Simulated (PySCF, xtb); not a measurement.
Bonds broken one at a time in the series B F-Br. All species are isolated molecules in the gas phase. Strings in code marks are SMILES. Quantity: homolytic bond dissociation enthalpy at 298 K (no spin–orbit term). Thermal and zero-point terms are GFN2-xTB rigid-rotor harmonic values (xtb). Level 1: PBE-D3(BJ)/def2-TZVP // PBE0-D4/def2-TZVP (PySCF). Level 2: B3LYP-D3(BJ)/def2-TZVP // PBE0-D4/def2-TZVP (PySCF). B3LYP has the VWN-RPA correlation part, as in Gaussian.

```
case                                                   level 1 (kcal/mol)  level 2 (kcal/mol)
-----------------------------------------------------  ------------------  ------------------
Br–B bond of `BrB(Br)Br`, giving `Br[B]Br` and `[Br]`               102.6                98.6
B–Br bond of `FB(Br)Br`, giving `F[B]Br` and `[Br]`                 104.4               100.5
B–Br bond of `FB(F)Br`, giving `F[B]F` and `[Br]`                   106.4            withheld
F–B bond of `FB(Br)Br`, giving `Br[B]Br` and `[F]`                  164.1               160.4
F–B bond of `FB(F)Br`, giving `F[B]Br` and `[F]`                    167.2               163.9
F–B bond of `FB(F)F`, giving `F[B]F` and `[F]`                      169.6               167.0
```

Problem. Fit level 2 = a + b·x to the 5 complete rows by least squares, with x = level 1 in kcal/mol. Give a, b and the rms residual, and predict the withheld value.

Solution. Means of the 5 rows: x̄ = 141.58, ȳ = 138.08 kcal/mol. Σ(x − x̄)² = 4850.4 and Σ(x − x̄)(y − ȳ) = 4910.6, so b = 1.012 and a = ȳ − b·x̄ = -5.20 kcal/mol. The rms residual is 0.33 kcal/mol. At x = 106.4 the line gives 102.5 kcal/mol. The run for B–Br bond of `FB(F)Br`, giving `F[B]F` and `[Br]` gave 102.8 kcal/mol, so the line is off by 0.3 kcal/mol, within twice the rms residual.

Codes: PySCF, xtb.
